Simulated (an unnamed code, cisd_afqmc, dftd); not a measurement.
System: CF4, charge 0, singlet. CF4 (tetrafluoromethane, SMILES FC(F)(F)F).
B3LYP-D3(BJ)/def2-TZVP minimum from the unnamed code:
```xyz
5

C      0.0000     0.0000     0.0000
F      0.7629     0.7657     0.7682
F     -0.7843    -0.7493     0.7628
F     -0.7467     0.7653    -0.7843
F      0.7680    -0.7817    -0.7466
```

Property: enthalpy of formation at 298 K (by atomisation, with harmonic B3LYP-D3(BJ) thermal terms and the atoms' measured values of the G2/97 table; no spin-orbit terms), in kcal/mol. Radicals and triplets start from unrestricted determinants; spin-orbit coupling is neglected. Correlated methods leave the cores frozen. Rows without X2C or -DK are non-relativistic. AFQMC/CISD: phaseless, guided by CISD from CCSD amplitudes; bars are statistical, one sigma. Outlying blocks are dropped, and bars are widened where a walk drifts. Over all cases where full CI ran beside it in this data, AFQMC minus full CI had a median of +0.1 mEh and passed +0.4 mEh in a tenth of the cases. CBS(X,Y): correlation extrapolated as X^-3, Hartree-Fock from the larger set (Q,5: extrapolated as (X+1)exp(-9√X)). A bracket is a step between two methods taken in the basis named. Functionals run without relativity, which enters their misses. Double hybrids freeze cores in their MP2 part. 'core' is core correlation in cc-pwCVTZ, 'X2C' scalar relativity in cc-pVTZ-DK, both at CCSD(T).

Measured: -223.1 kcal/mol, -933.4 kJ/mol (Active Thermochemical Tables 1.112 (ions: stationary electron), as tabulated in the package chemicals); atomic spin-orbit terms, which the calculations lack, would raise the computed values.

```json
[
 {"level": "wB97X-V/def2-TZVPD", "program": "unnamed code", "enthalpy of formation at 298 K (kcal/mol)": "-225.5", "error against that value": "-2.4"},
 {"level": "wB97M-V/def2-TZVPD", "program": "unnamed code", "enthalpy of formation at 298 K (kcal/mol)": "-225.7", "error against that value": "-2.6"},
 {"level": "B2PLYP-D4/def2-TZVPD", "program": "unnamed code + dftd4", "enthalpy of formation at 298 K (kcal/mol)": "-218.3", "error against that value": "4.8"},
 {"level": "MP2/cc-pVDZ", "program": "unnamed code", "enthalpy of formation at 298 K (kcal/mol)": "-207.0", "error against that value": "16.1"},
 {"level": "CCSD/cc-pVDZ", "program": "unnamed code", "enthalpy of formation at 298 K (kcal/mol)": "-172.0", "error against that value": "51.1"},
 {"level": "CCSD/CBS(cc-pVTZ,cc-pVQZ)", "program": "unnamed code", "enthalpy of formation at 298 K (kcal/mol)": "-210.9", "error against that value": "12.2"},
 {"level": "CCSD(T)/CBS(cc-pVTZ,cc-pVQZ)", "program": "unnamed code", "enthalpy of formation at 298 K (kcal/mol)": "-224.6", "error against that value": "-1.5"},
 {"level": "CCSDT(Q)/cc-pVDZ", "program": "unnamed code", "enthalpy of formation at 298 K (kcal/mol)": "-180.6", "error against that value": "42.5"},
 {"level": "AFQMC/CISD/cc-pVTZ", "program": "cisd_afqmc", "enthalpy of formation at 298 K (kcal/mol)": "-210.9 ± 0.3", "error against that value": "12.2"},
 {"level": "CCSD(T)/CBS(cc-pVQZ,cc-pV5Z) + [AFQMC/CISD - CCSD(T)]/cc-pVTZ + core + X2C", "program": "unnamed code + cisd_afqmc", "enthalpy of formation at 298 K (kcal/mol)": "-225.7 ± 0.3", "error against that value": "-2.6"},
 {"level": "CCSD(T)/CBS(cc-pVQZ,cc-pV5Z) + [CCSDT(Q) - CCSD(T)]/cc-pVDZ + core + X2C", "program": "unnamed code", "enthalpy of formation at 298 K (kcal/mol)": "-226.1", "error against that value": "-3.0"}
]
```

The highest level lies 3.0 kcal/mol below the measured value. The neglected atomic spin-orbit terms account for part of that; the calculation also rests on a B3LYP-D3(BJ) geometry, harmonic zero-point and thermal terms, and a basis-set extrapolation.
